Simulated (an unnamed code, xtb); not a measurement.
# Two isomers of C2O2S

We compare I, `O=C=C=S=O`, a singlet, with II, `O=C1OC1=S`, a singlet. Both are isolated molecules in the gas phase, relaxed with r2SCAN-D4/def2-SVP.

I (Å):

```yaml
atoms:
  - { symbol: C, position_ang: [-0.0417, 0.6872, 0.5767] }
  - { symbol: C, position_ang: [-1.1130, 0.0203, 0.2430] }
  - { symbol: O, position_ang: [1.9692, 0.5843, -1.1380] }
  - { symbol: O, position_ang: [-2.1195, -0.5355, 0.0519] }
  - { symbol: S, position_ang: [1.4563, 1.1109, 0.1646] }
```

II (Å):

```yaml
atoms:
  - { symbol: C, position_ang: [-1.1148, -0.7635, -0.1004] }
  - { symbol: C, position_ang: [-0.4752, 0.4920, 0.1099] }
  - { symbol: O, position_ang: [-1.3492, -1.8629, -0.4501] }
  - { symbol: O, position_ang: [-1.7608, 0.2339, 0.6533] }
  - { symbol: S, position_ang: [0.5655, 1.6894, 0.0916] }
```

**Question.** Which of the two would you expect CCSD(T)/def2-TZVP electronic energies to favour?

**Answer.** Structure II; the calculation gives E(II) − E(I) = −12.9 kcal/mol.

The same difference at several levels:

| level | geometry | E(II) − E(I) (kcal/mol) | departure from the last row (kcal/mol) | job, with rough time for the two |
| --- | --- | --- | --- | --- |
| GFN2-xTB | GFN2-xTB | −6.5 | +6.4 | optimisation |
| HF/STO-3G | GFN2-xTB | −101.7 | −88.8 | single point, 0.28 s |
| r2SCAN-D4/def2-SVP//GFN2-xTB | GFN2-xTB | −24.6 | −11.7 | single point, 3 s |
| r2SCAN-D4/def2-SVP | r2SCAN-D4/def2-SVP | −22.6 | −9.6 | optimisation, 38 s |
| HF/def2-TZVP | r2SCAN-D4/def2-SVP | −20.0 | −7.0 | part of the CCSD(T) run |
| MP2/def2-TZVP | r2SCAN-D4/def2-SVP | −10.0 | +2.9 | part of the CCSD(T) run |
| CCSD(T)/def2-TZVP | r2SCAN-D4/def2-SVP | −12.9 |  | single point, 2 min |

As drawn, II has 2 C–O, 1 C–C in place of 1 C=C, 1 O=S. Structure I has no ring, II a 3-membered ring.

The levels shown agree on the order. The largest departure from CCSD(T)/def2-TZVP is that of HF/STO-3G, 88.8 kcal/mol.

With harmonic frequencies from r2SCAN-D4/def2-SVP (ideal gas, rigid rotor, one conformer each, 298.15 K, 1 atm): the zero-point term adds +0.1 kcal/mol; ΔH is −13.2 and ΔG −12.0 kcal/mol.

The T1 diagnostic of structure I is large, so the coupled-cluster value is less sure. The correlated steps freeze 9 core orbitals. Codes used: unnamed code, xtb 6.7.1; the last row on 1 thread of Arm Neoverse V2 on a shared host.

Wall time of the runs with 5 atoms in the input: unnamed code (10 runs), 0.14 to 62 s each. They ran on one thread of Arm Neoverse V2. The machines were shared, and the unnamed code was a development build.
